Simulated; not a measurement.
Results of PBEsol (plane waves, PAW) for bcc Fe.

Run with plane-wave cutoff 520 eV, 32×32×32 k mesh, Fermi–Dirac smearing of 0.0445 eV (set automatically by the program), spin-polarised with parallel moments, scalar-relativistic PAW data made under PBE.

Computed at the level's own relaxed cell.

Hill averages of the elastic tensor: K = 227.9 GPa, G = 107.1 GPa. Volume 10.831 Å³/atom, mean atomic mass 55.845 u.

**Question.** Work out the density, the sound velocities of a polycrystal and the elastic Debye temperature, and Pugh's ratio at this level.

**Answer.** ρ = 1.66054 × 55.845/10.831 = 8.562 g/cm³. v_l = √[(K + 4G/3)/ρ] = 6.580 km/s and v_t = √(G/ρ) = 3.537 km/s. The mean follows from 3/v_m³ = 1/v_l³ + 2/v_t³: v_m = 3.949 km/s. Θ_D = (ħ/k_B) v_m (6π²/V)^(1/3) = 76.38 K Å s/km × 3.949 × 1.7617 Å⁻¹ = 531 K, counting all atoms of the cell. K/G = 2.13, to be set beside Pugh's rough bound of 1.75 between brittle and ductile metals.

The program is a first-principles code.
